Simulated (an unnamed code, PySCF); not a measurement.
Molecule: acetone, C$_{3}$H$_{6}$O, net charge 0, singlet state. 
Coordinates optimised at B3LYP-D3(BJ)/def2-TZVP (unnamed code):
SMILES: CC(C)=O
```xyz
10

O      0.0064     0.0008     1.3943
C      0.0009     0.0001     0.1856
C     -0.0052     1.2854    -0.6124
C     -0.0004    -1.2861    -0.6109
H      0.0027     2.1413     0.0581
H     -0.0022    -2.1412     0.0607
H     -0.8899     1.3263    -1.2530
H      0.8653     1.3241    -1.2721
H      0.8783    -1.3278    -1.2596
H     -0.8769    -1.3256    -1.2626
```

Dipole moments at this geometry, in debye (magnitudes).

```
level                program  dipole (D)
-------------------  -------  ----------
SVWN5/def2-TZVPD     unnamed        3.06
BLYP/def2-TZVPD      unnamed        2.97
TPSSh/def2-TZVPD       PySCF        2.99
HSE06/def2-TZVPD     unnamed         ___
CCSD(T)/aug-cc-pVDZ  unnamed         ___
```

Q: What belongs in the gaps?

A: 
- HSE06/def2-TZVPD, dipole (D): 3.07
- CCSD(T)/aug-cc-pVDZ, dipole (D): 2.91

Measured: 2.88 D (NIST CCCBDB, as tabulated in the package chemicals), a vibrational average. This is an older compilation, not checked against later work.
